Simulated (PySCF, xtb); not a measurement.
Homolysis of single bonds, series allyl-X. All species are isolated molecules in the gas phase. One relaxed conformer stands for each flexible species; it need not be the lowest. Strings in code marks are SMILES.

Quantity: homolytic bond dissociation enthalpy at 298 K (no spin–orbit term), in eV. Enthalpy corrections at 298 K come from GFN2-xTB frequencies (xtb).

A: N–C bond of `[C-]#[N+]CC=C`, giving `[C-]#[N+]` and `[CH2]C=C`
B: C–N bond of `C=CCN`, giving `[CH2]C=C` and `[NH2]`
C: C–C bond of `C=CCC#N`, giving `[CH2]C=C` and `[C]#N`

**Question.** Rank these by homolytic bond dissociation enthalpy at 298 K (no spin–orbit term) (lowest first), as B3LYP/6-311+G** // PBE0-D4/def2-TZVP (PySCF) gives it.

**Answer.** B (2.75 eV), A (3.48 eV), C (4.45 eV)
